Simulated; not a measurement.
Input (RI-MP2/def2-QZVPPD): A basis named .json is the Basis Set Exchange file of that set.

Input:
```yaml
crystal:
  periodic: [false, false, false]
  atoms:
    - {symbol: N, position_ang: [0.00000000, 0.00000000, -0.00000000]}
    - {symbol: H, position_ang: [-0.66921757, -0.87421575, 0.00485129]}
    - {symbol: H, position_ang: [-0.42113606, 1.01593440, 0.05148382]}
    - {symbol: H, position_ang: [1.09035363, -0.14171865, -0.05633511]}
basis:
  gaussian:
    orbitals: def2-QZVPPD.json
    fitting: {mean_field: def2-universal-jkfit, correlation: def2-QZVPPD-RIFIT.json}
magnetization: {spin_polarized: true, initial_magnetization: 2}
correlation: {method: mp2, electrons: outside_noble_gas}
```

Output:

```
WARN dft: RAYON_NUM_THREADS=1 ignored (pool sized by the plan → 1); use --threads N
Functional definition: HF
integrals: 0.05 GiB planned
131 factors; integrals over basis functions are off by at most 1.5e0 eV
352 factors; integrals over basis functions are off by at most 4.9e-1 eV
mean field: 0.25 GiB planned
mean field evaluation 1: about -1524.3699 eV, gradient 1.0e1 eV
mean field evaluation 2: about -1525.0542 eV, gradient 3.4e0 eV
mean field evaluation 4: about -1525.1844 eV, gradient 3.2e-1 eV
mean field evaluation 8: about -1525.1878 eV, gradient 2.8e-6 eV
mean field -1525.18784329 eV, -56.0496194315 hartree, gradient 2.8e-6 eV, S^2 2.008666; 0 other end points of the search recorded, 0 dependent functions left out
1 core orbitals not correlated
reference -1525.18784329 eV, -56.0496194315 hartree; 5, 3 occupied and 156, 158 virtual orbitals, 352 factors
second order -5.81118175 eV of doubles, -0.00000000 eV of singles
Total energy: -1530.99902503 eV, -56.2631764216 hartree
```
